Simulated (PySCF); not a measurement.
Work out the structure from these simulated measurements.

Formula: C3H3N3.

| Item | Value |
| --- | --- |
| Triplet | lowest triplet excitation (Tamm–Dancoff): 2.24 eV [TDA B3LYP/def2-SVPD] |
| Rotational structure | rotational constants A, B, C: 6.671, 6.314, 3.244 GHz [GFN2-xTB] |
| Dipole | 2.62 D [B3LYP/def2-SVPD] |
| UV, strongest line | among the 8 lowest singlet transitions: S5 at 5.83 eV (212 nm, f = 0.068) [TDDFT B3LYP/def2-SVPD] |
| XPS | C1s 292.3, C1s 292.7, C1s 292.9, N1s 406.0, N1s 406.2, N1s 406.5 eV [ΔSCF SCAN, pcX-2 on the ionised atom, pcseg-1 elsewhere, spin-free X2C] |
| UV, first state | lowest singlet excitation: 2.93 eV (424 nm, f = 0.004) [TDDFT B3LYP/def2-SVPD] |
| Polarisability | 51.3 au [B3LYP/def2-SVPD] |

Gas-phase values; electronic properties from PySCF, density fitting. Levels stand in brackets. Isolated species at its GFN2-xTB geometry, gas phase.

Question: Give a SMILES that accounts for the data.

Answer: Numbering: `[cH:1]1[cH:2][n:3][n:4][cH:5][n:6]1`. Its formula, C3H3N3, gives 4 degrees of unsaturation: 1 ring and 3 π bonds in the structure found (Kekulé form). The core levels belong to: C1s 292.3 eV, aromatic CH next to a ring nitrogen [C2]; C1s 292.7 eV, aromatic CH next to a ring nitrogen [C1]; C1s 292.9 eV, aromatic CH next to a ring nitrogen [C5]; N1s 406.0 eV, pyridine-type nitrogen [N6]; N1s 406.2 eV, pyridine-type nitrogen [N4]; N1s 406.5 eV, pyridine-type nitrogen [N3]. The hole state at 292.7 eV has ⟨S²⟩ = 0.83 against 0.75, so that value is less sure. S1 is mainly HOMO→LUMO (weight 1.00); the largest Löwdin shares of the orbital it empties are 0.34 on a pyridine-type nitrogen, 0.32 on a pyridine-type nitrogen, 0.13 on a pyridine-type nitrogen and 0.07 on an aromatic CH next to a ring nitrogen, of the orbital it fills 0.26 on a pyridine-type nitrogen, 0.23 on a pyridine-type nitrogen, 0.18 on an aromatic CH next to a ring nitrogen and 0.16 on a pyridine-type nitrogen. The optimised geometry has point group Cs and is an asymmetric top. Structure: `c1cnncn1`. The assignments are read from this structure; whether some other isomer fits the data as well wasn't checked.

Of two timed runs behind this (inputs of 9 atoms), the shorter took 10 s of wall time and the longer 26 s, on one thread (processor not recorded). Among them: TDDFT B3LYP/def2-SVPD, 10 s.
